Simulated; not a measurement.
Input:

Input:
```yaml
crystal:
  periodic: [false, false, false]
  atoms:
    - {symbol: C, position_ang: [0.01102909, 0.00659034, 0.69372728]}
    - {symbol: C, position_ang: [-0.01102909, -0.00659034, -0.69372728]}
    - {symbol: H, position_ang: [-0.20866404, 0.91610177, 1.25199051]}
    - {symbol: H, position_ang: [0.24863065, -0.89222006, 1.26189918]}
    - {symbol: H, position_ang: [0.21203297, 0.89129169, -1.26921414]}
    - {symbol: H, position_ang: [-0.25199958, -0.91517340, -1.24467556]}
basis:
  gaussian:
    orbitals: def2-TZVPD
hamiltonian:
  xc: {name: SVWN5}
total_charge: 1
magnetization: {spin_polarized: true, initial_magnetization: 1}
output: {forces: true}
```

Question: Predict the final energy.

Answer: -77.46353 Eh (SVWN5/def2-TZVPD). The basis has 110 functions.
